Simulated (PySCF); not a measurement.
**Atomic charges against the basis set**

Maleimide, C4H3NO2.
Geometry (PBE0-D3(BJ)/def2-SVP, Å), atoms numbered from 1 in this order:
```xyz
10
C4H3NO2 angstrom
O      2.3352    0.5143    0.0532
C      1.1597    0.2645    0.0400
C      0.0036    1.2208    0.0742
C     -1.1350    0.5210    0.0432
C     -0.8029   -0.9412   -0.0129
O     -1.5575   -1.8759   -0.0516
N      0.5850   -0.9991   -0.0111
H      0.1507    2.2993    0.1170
H     -2.1651    0.8756    0.0543
H      1.1158   -1.8607   -0.0432
```

PBE0 throughout (PySCF), one geometry, spherical d and f functions. Geometry: PBE0-D3(BJ)/def2-SVP; no solvent, vibrations or thermal averaging. Atoms taken as equivalent share a column and are averaged.

Mulliken charges (e):

```
        basis  functions   O1/O6   C2/C5   C3/C4      N7   H8/H9     H10
       STO-3G         38  -0.202  +0.236  -0.095  -0.327  +0.106  +0.238
     pcSseg-0         69  -0.484  +0.654  -0.215  -0.854  +0.284  +0.375
        6-31G         69  -0.387  +0.520  -0.172  -0.755  +0.225  +0.382
       6-31G*        104  -0.425  +0.590  -0.218  -0.713  +0.218  +0.381
      cc-pVDZ        113  -0.210  +0.221  -0.018  -0.181  +0.039  +0.119
     def2-SVP        113  -0.192  +0.247  -0.069  -0.250  +0.059  +0.159
     pcSseg-1        134  -0.359  +0.521  -0.135  -0.519  +0.127  +0.210
  aug-cc-pVDZ        188  -0.531  +0.424  +0.624  -0.127  -0.396  -0.114
6-311+G(2d,p)        207  -0.448  +0.333  +0.023  -0.367  +0.139  +0.274
    def2-TZVP        235  -0.279  +0.234  -0.136  -0.206  +0.161  +0.246
      cc-pVTZ        252  -0.259  +0.211  -0.145  -0.086  +0.151  +0.169
     IGLO-III        275  -0.431  +0.400  -0.107  -0.216  +0.125  +0.240
```

IAO charges (e):

| basis | functions | O1/O6 | C2/C5 | C3/C4 | N7 | H8/H9 | H10 |
| --- | --- | --- | --- | --- | --- | --- | --- |
| STO-3G | 38 | -0.205 | +0.233 | -0.162 | -0.285 | +0.154 | +0.246 |
| pcSseg-0 | 69 | -0.375 | +0.386 | -0.172 | -0.345 | +0.184 | +0.299 |
| 6-31G | 69 | -0.389 | +0.393 | -0.171 | -0.350 | +0.188 | +0.308 |
| 6-31G* | 104 | -0.413 | +0.439 | -0.173 | -0.364 | +0.179 | +0.301 |
| cc-pVDZ | 113 | -0.408 | +0.436 | -0.176 | -0.362 | +0.179 | +0.301 |
| def2-SVP | 113 | -0.406 | +0.431 | -0.172 | -0.356 | +0.177 | +0.298 |
| pcSseg-1 | 134 | -0.416 | +0.439 | -0.175 | -0.364 | +0.182 | +0.303 |
| aug-cc-pVDZ | 188 | -0.427 | +0.447 | -0.176 | -0.367 | +0.185 | +0.308 |
| 6-311+G(2d,p) | 207 | -0.429 | +0.449 | -0.176 | -0.368 | +0.185 | +0.309 |
| def2-TZVP | 235 | -0.428 | +0.451 | -0.177 | -0.369 | +0.184 | +0.307 |
| cc-pVTZ | 252 | -0.425 | +0.450 | -0.178 | -0.369 | +0.184 | +0.307 |
| IGLO-III | 275 | -0.429 | +0.450 | -0.177 | -0.369 | +0.186 | +0.309 |

Hirshfeld charges (e):

| basis | functions | O1/O6 | C2/C5 | C3/C4 | N7 | H8/H9 | H10 |
| --- | --- | --- | --- | --- | --- | --- | --- |
| STO-3G | 38 | -0.165 | +0.155 | -0.035 | -0.139 | +0.045 | +0.138 |
| pcSseg-0 | 69 | -0.236 | +0.176 | -0.036 | -0.104 | +0.072 | +0.152 |
| 6-31G | 69 | -0.249 | +0.177 | -0.032 | -0.107 | +0.078 | +0.159 |
| 6-31G* | 104 | -0.254 | +0.175 | -0.029 | -0.099 | +0.077 | +0.162 |
| cc-pVDZ | 113 | -0.240 | +0.171 | -0.035 | -0.096 | +0.073 | +0.159 |
| def2-SVP | 113 | -0.247 | +0.178 | -0.036 | -0.097 | +0.074 | +0.159 |
| pcSseg-1 | 134 | -0.250 | +0.180 | -0.033 | -0.104 | +0.075 | +0.159 |
| aug-cc-pVDZ | 188 | -0.250 | +0.175 | -0.034 | -0.111 | +0.082 | +0.166 |
| 6-311+G(2d,p) | 207 | -0.252 | +0.172 | -0.032 | -0.108 | +0.081 | +0.168 |
| def2-TZVP | 235 | -0.252 | +0.175 | -0.033 | -0.106 | +0.080 | +0.167 |
| cc-pVTZ | 252 | -0.250 | +0.176 | -0.034 | -0.105 | +0.078 | +0.165 |
| IGLO-III | 275 | -0.251 | +0.175 | -0.033 | -0.110 | +0.081 | +0.167 |

Q: Which scheme is steadiest as the basis changes?

A: Largest range over the bases for any column: Hirshfeld 0.09 e, IAO 0.22 e, Mulliken 0.84 e. Hirshfeld charges move least and Mulliken charges most, counted in e. Without the minimal STO-3G basis the ranges are Hirshfeld 0.02, IAO 0.07, Mulliken 0.84 e.

Q: How much do the charges still move between the two largest bases, cc-pVTZ and IGLO-III?

A: At most, over all atoms: Mulliken 0.190 e, IAO 0.004 e, Hirshfeld 0.005 e.

Q: What do the same runs give for the total energy, the frontier levels and the dipole moment?

A: 
```csv
basis,energy (Eh),HOMO (eV),LUMO (eV),μ (D)
STO-3G,-354.3454,-4.57,0.42,0.51
pcSseg-0,-358.1848,-8.14,-3.00,1.61
6-31G,-358.9142,-7.94,-2.74,1.60
6-31G*,-359.0315,-7.77,-2.53,1.46
cc-pVDZ,-359.0681,-7.79,-2.58,1.36
def2-SVP,-358.7770,-7.95,-2.73,1.40
pcSseg-1,-359.0034,-8.14,-2.89,1.56
aug-cc-pVDZ,-359.0921,-8.11,-2.86,1.65
"6-311+G(2d,p)",-359.1471,-8.15,-2.88,1.65
def2-TZVP,-359.1794,-8.09,-2.83,1.58
cc-pVTZ,-359.1656,-8.03,-2.77,1.53
IGLO-III,-359.1835,-8.14,-2.88,1.63
```

The dipole is fixed by the density alone, so its range of 1.14 D shows that the density itself changes with the basis, not only its division among atoms.

Cost: 12 timed runs behind this (inputs of 10 atoms) needed 2.9 to 60 s of wall time each (median 15 s), on one thread (processor not recorded). Among them: PBE0/STO-3G NMR shielding, 2.9 s; PBE0/pcSseg-0 NMR shielding, 7.5 s; PBE0/pcSseg-1 NMR shielding, 10 s; PBE0/6-311+G(2d,p) NMR shielding, 20 s; PBE0/def2-TZVP NMR shielding, 47 s; PBE0/IGLO-III NMR shielding, 60 s. Each time covers all that its run computed.
